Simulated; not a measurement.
Input file:

```yaml
crystal:
  periodic: [false, false, false]
  atoms:
    - {symbol: Si, position_ang: [0.000000, 0.000000, 0.000000]}
    - {symbol: N, position_ang: [0.000000, 0.000000, 2.126000]}
basis:
  gaussian: {orbitals: cc-pVTZ}
total_charge: 1
magnetization: {spin_polarized: false}
correlation: {method: ccsd_t, electrons: valence}
scf: {lower_state_search: light}
```

```sh
$ dft run in.yaml --threads 1 --pin off --events-out ev --progress --plain --max-ram 2393MiB
```

(1) Roughly how long does this take on 1 thread of Intel Xeon Platinum 8488C, shared host, and how much host memory?

```
385 factors; integrals over basis functions are off by at most 1.6e-3 eV
mean field evaluation 1: about -9307.5790 eV, gradient 7.9e1 eV
mean field evaluation 2: about -9307.5831 eV, gradient 7.9e1 eV
mean field evaluation 4: about -9324.4052 eV, gradient 2.6e1 eV
mean field evaluation 8: about -9327.4512 eV, gradient 3.4e-1 eV
mean field evaluation 16: about -9328.8299 eV, gradient 4.2e0 eV
mean field evaluation 32: about -9327.4523 eV, gradient 1.9e-1 eV
mean field evaluation 64: about -9330.2001 eV, gradient 4.7e-1 eV
mean field evaluation 96: about -9327.4517 eV, gradient 3.1e-1 eV
mean field evaluation 128: about -9330.1942 eV, gradient 3.2e-1 eV
mean field evaluation 160: about -9325.5697 eV, gradient 3.6e1 eV
...
cycle   4  -7.03151467 eV  change   -5.2e-3 eV  update   2.3e-3
cycle   5  -7.03536992 eV  change   -3.9e-3 eV  update   1.5e-3
cycle   6  -7.03761003 eV  change   -2.2e-3 eV  update   1.0e-3
cycle   7  -7.03701485 eV  change    6.0e-4 eV  update   6.1e-4
cycle   8  -7.03635373 eV  change    6.6e-4 eV  update   2.4e-4
cycle   9  -7.03617883 eV  change    1.7e-4 eV  update   8.1e-5
cycle  10  -7.03625626 eV  change   -7.7e-5 eV  update   4.5e-5
cycle  11  -7.03627722 eV  change   -2.1e-5 eV  update   2.9e-5
cycle  12  -7.03627331 eV  change    3.9e-6 eV  update   1.7e-5
cycle  13  -7.03627005 eV  change    3.3e-6 eV  update   6.1e-6
perturbative correction -0.43658884 eV, -0.0160443439 hartree
Total energy: -9337.66873444 eV, -343.1529966914 hartree
```

## Answers

(1) 8 s wall and 0.16 GiB.
